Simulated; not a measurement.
The molecule NO, multiplicity 2 (the spin of the measured ground state).

D_e counts from the fitted minimum to each atom's lowest state at the same level, without counterpoise.

The values were computed with an electronic-structure code (Gaussian basis) for Hartree–Fock, density functionals and correlated methods. Values without a source in brackets are computed.

Task: Estimate the bond energy D_e that wB97M-V/def2-TZVPP returns for this input.

Result: 6.71 eV

Task: Predict the bond energy D_e from PBE0/def2-TZVPP.

Result: 6.64 eV

Task: Give the bond energy D_e at the level PBE/def2-TZVPP.

Result: 7.46 eV

The program is a first-principles code.
